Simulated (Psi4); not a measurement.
# BNH6 (B(NH3)H3): DSD-PBEP86/aug-cc-pVDZ (density fitting for correlation)

What is the vertical electron affinity of BNH6 (B(NH3)H3) at DSD-PBEP86/aug-cc-pVDZ (density fitting for correlation)? 

The calculation is run with Psi4 1.11.

2 further runs of the same task are left out: 2 set aside as unsound or not needed.

### Step 1. The molecule

BNH6 has 8 atoms, charge 0, and is taken as a singlet. SMILES: `[H]B([H])([H])<-N`. Geometry: relaxed at GFN2-xTB.

Bond lengths: B1–N2 1.659 Å, N2–H3 1.013 Å, N2–H4 1.013 Å, N2–H5 1.013 Å, B1–H6 1.191 Å, B1–H7 1.191 Å, B1–H8 1.190 Å. Some angles: B1–N2–H3 108.6°, B1–N2–H4 108.6°, B1–N2–H5 108.6°, N2–B1–H6 105.5°, N2–B1–H7 105.6°, N2–B1–H8 105.6°, H3–N2–H4 110.3°, H3–N2–H5 110.4°, H4–N2–H5 110.3°, H6–B1–H7 113.1°.

### Step 2. The energy at DSD-PBEP86/aug-cc-pVDZ (density fitting for correlation)

The input, run_ase.py:

```python
import numpy as np
from ase.calculators.psi4 import Psi4
from ase import Atoms

a = Atoms(['B', 'N', 'H', 'H', 'H', 'H', 'H', 'H'], positions=[
    [-0.002200, 0.002970, -0.830690],
    [0.002130, -0.003040, 0.827960],
    [-0.956060, 0.034440, 1.153510],
    [0.515830, 0.807160, 1.152720],
    [0.449590, -0.854150, 1.146140],
    [1.143350, -0.032090, -1.152840],
    [-0.545010, 1.015160, -1.144860],
    [-0.607620, -0.970450, -1.151930],
])
calc = Psi4(atoms=a, method='dsd-pbep86', basis='aug-cc-pVDZ', memory='1600MB', num_threads=1, charge=0, multiplicity=1, label='calc', reference='rks')
calc.psi4.set_options({'puream': True, 'e_convergence': 1e-09, 'd_convergence': 1e-08, 'scf_type': 'pk', 'dft_radial_points': 99, 'dft_spherical_points': 590, 'num_frozen_docc': 2})
a.calc = calc

print(f'energy: {a.get_potential_energy():.6f} eV')
```

Launch:

```console
$ python run_ase.py
```

calc.dat:

```text
[...]
  Running in c1 symmetry.
[...]
  Nuclear repulsion =   40.786411378503296
[...]
  Multiplicity = 1
[...]
  Nalpha       = 9
  Nbeta        = 9
[...]
    Number of basis functions: 100
[...]
   @RKS iter   1:   -82.71688866945122   -4.79568e-01   5.09647e-03 ADIIS/DIIS
[...]
   @RKS iter  10:   -82.86358033892704   -1.69109e-12   1.30002e-09 DIIS
[...]
    Orbital Energies [Eh]
    ---------------------
    Doubly Occupied:
       1A    -15.212082     2A     -7.223505     3A     -1.149249
       4A     -0.673368     5A     -0.673227     6A     -0.644245
       7A     -0.460549     8A     -0.370941     9A     -0.370886
[...]
  @RKS Final Energy:   -82.86358033892704
   => Energetics <=
    Nuclear Repulsion Energy =             40.7864113785032956
    One-Electron Energy =                -191.0437116150772283
    Two-Electron Energy =                  71.1702986813381102
    DFT Exchange-Correlation Energy =      -3.7765787836912055
    Empirical Dispersion Energy =           0.0000000000000000
    VV10 Nonlocal Energy =                  0.0000000000000000
    Total Energy =                        -82.8635803389270365
[...]
 Multipole Moments:
 ------------------------------------------------------------------------------------
     Multipole            Electronic (a.u.)      Nuclear  (a.u.)        Total (a.u.)
 ------------------------------------------------------------------------------------
 L = 1.  Multiply by 2.5417464519 to convert [e a0] to [Debye]
 Dipole X            :          0.0042801            0.0013121            0.0055922
 Dipole Y            :         -0.0063343           -0.0012848           -0.0076191
 Dipole Z            :          1.6248365            0.4239032            2.0487397
 Magnitude           :                                                    2.0487615
[...]
```

Standard output:

```text
energy: -2259.354458 eV
```

Wall time 28 s (1 thread of Intel Xeon Platinum 8259CL at 2.50GHz (Skylake/Cascade Lake), shared host); peak memory 0.79 GiB.

### Step 3. The doublet anion, same level

The input, bh6n.dat:

```
memory 1600 MB

molecule m {
  -1 2
  B
  N 1 R2
  H 2 R3 1 A3
  H 2 R4 3 A4 1 D4
  H 2 R5 3 A5 4 D5
  H 1 R6 2 A6 3 D6
  H 1 R7 6 A7 2 D7
  H 1 R8 6 A8 7 D8

  R2 = 1.658667
  R3 = 1.012677
  A3 = 108.59443
  R4 = 1.012808
  A4 = 110.31765
  D4 = 118.91755
  R5 = 1.012841
  A5 = 110.37282
  D5 = 122.18649
  R6 = 1.190502
  A6 = 105.54403
  D6 = 179.50163
  R7 = 1.190745
  A7 = 113.0966
  D7 = 114.90795
  R8 = 1.190494
  A8 = 113.09428
  D8 = 130.17891
  symmetry c1
}

set {
  basis aug-cc-pVDZ
  reference uks
  puream true
  e_convergence 1e-09
  d_convergence 1e-08
  scf_type pk
  dft_radial_points 99
  dft_spherical_points 590
  num_frozen_docc 2
  maxiter 200
}

energy("dsd-pbep86")
```

Launch:

```console
$ psi4 -i bh6n.dat -o bh6n.out -n 1
```

bh6n.out:

```text
[...]
  Running in c1 symmetry.
[...]
  Nuclear repulsion =   40.786409770538633
[...]
  Multiplicity = 2
[...]
  Nalpha       = 10
  Nbeta        = 9
[...]
    Number of basis functions: 100
[...]
   @UKS iter   1:   -82.51060756357394   -2.73287e-01   6.71629e-03 DIIS/ADIIS
[...]
   @UKS iter  13:   -82.85231402221802   -3.31113e-12   2.65109e-09 DIIS
[...]
   @S^2 Observed:                7.502158321E-01
[...]
    Orbital Energies [Eh]
    ---------------------
    Alpha Occupied:
       1A    -15.048315     2A     -7.092156     3A     -0.989572
       4A     -0.511115     5A     -0.510973     6A     -0.503105
       7A     -0.319659     8A     -0.241004     9A     -0.240951
      10A      0.024332
    Alpha Virtual:
      11A      0.126680    12A      0.126687    13A      0.127312
      14A      0.155900    15A      0.155910    16A      0.161033
      17A      0.199154    18A      0.199155    19A      0.234056
      20A      0.266406    21A      0.290228    22A      0.290240
      23A      0.292291    24A      0.326781    25A      0.326807
[...]
  @UKS Final Energy:   -82.85231402221802
   => Energetics <=
    Nuclear Repulsion Energy =             40.7864097705386328
    One-Electron Energy =                -193.6833790910721405
    Two-Electron Energy =                  73.8502090687741770
    DFT Exchange-Correlation Energy =      -3.8055537704586930
    Empirical Dispersion Energy =           0.0000000000000000
    VV10 Nonlocal Energy =                  0.0000000000000000
    Total Energy =                        -82.8523140222180245
[...]
 Multipole Moments:
 ------------------------------------------------------------------------------------
     Multipole            Electronic (a.u.)      Nuclear  (a.u.)        Total (a.u.)
 ------------------------------------------------------------------------------------
 L = 1.  Multiply by 2.5417464519 to convert [e a0] to [Debye]
 Dipole X            :          0.0013758           -0.0002587            0.0011170
 Dipole Y            :         -0.0006685            0.0001954           -0.0004731
 Dipole Z            :         -1.9779266            0.4239069           -1.5540197
 Magnitude           :                                                    1.5540202
[...]
```

Wall time 48 s (1 thread of Intel Xeon Platinum 8259CL at 2.50GHz (Skylake/Cascade Lake), shared host); peak memory 0.77 GiB.

### Step 4. Results

At DSD-PBEP86/aug-cc-pVDZ (density fitting for correlation), 2 core orbitals frozen:

```
                                                               quantity         value
                                             singlet BNH6: total energy  -83.02975 Eh
                        singlet BNH6: HOMO energy (SCF part's orbitals)     -10.09 eV
                        singlet BNH6: LUMO energy (SCF part's orbitals)       0.15 eV
                      singlet BNH6: HOMO–LUMO gap (SCF part's orbitals)      10.24 eV
                                            doublet anion: total energy  -83.02295 Eh
doublet anion: HOMO energy (SCF part's orbitals) (highest over α and β)       0.66 eV
 doublet anion: LUMO energy (SCF part's orbitals) (lowest over α and β)       3.30 eV
                                                    doublet anion: ⟨S²⟩         0.750
                      vertical electron affinity (to the doublet anion)     -0.185 eV
```

The anion lies 0.18 eV (4.3 kcal/mol) above the neutral: the electron isn't bound at this level, and such a value depends on the basis. The HOMO (doublet anion) lies at positive energy, 0.66 eV; only total energies tell whether the electron is bound.
